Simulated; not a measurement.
Born–Oppenheimer molecular dynamics of BFH₂O (5 atoms, charge 0, multiplicity 1). It starts at the highest image of a converged band. Of that band: Neighbouring images differ by up to 2.0 eV, so the band resolves the path poorly. A vibrational analysis at the climbing image gives one clearly imaginary mode, 1212i cm⁻¹: a first-order saddle point.

Computed with RKS PBE-D4/def2-SVP.

| Quantity | Value |
| --- | --- |
| ensemble | NVE (velocity Verlet) |
| time step | 0.5 fs |
| steps asked | 200 |
| starting velocities drawn for | 300 K |
| seed | 10439 |

First frame:

```xyz
5
Properties=species:S:1:pos:R:3
B 0.136 0.053 -0.440
O 0.639 0.260 1.103
H 0.218 -0.380 1.738
H 1.369 -0.206 0.374
F -1.177 -0.008 -0.443
```

Task: How far do the bonds stretch over the last three quarters of this one trajectory? (Pairs bonded in most of those frames.)

Result: 
| bond | mean (Å) | spread (Å) | shortest | longest |
| --- | --- | --- | --- | --- |
| B1–F5 | 1.286 | 0.016 | 1.26 | 1.33 |
| O2–H3 | 0.977 | 0.011 | 0.95 | 1.00 |
| O2–H4 | 0.982 | 0.033 | 0.93 | 1.03 |

Mean temperature of the second half: 919 K. The conserved energy stayed within 0.22 meV per atom of its start (net change 0.12 meV per atom), so the integration is sound. The system heated up, since it started high on the potential surface and ran downhill. A run of 0.1 ps of so small a system gives no equilibrium averages. The orbitals stay closed-shell, which can raise the energy where a bond breaks towards radicals; this wasn't checked here.

Run time: 70 s on 1 thread of Intel(R) Xeon(R) Platinum 8559C (Emerald Rapids) (shared host), peak memory 0.1 GiB.
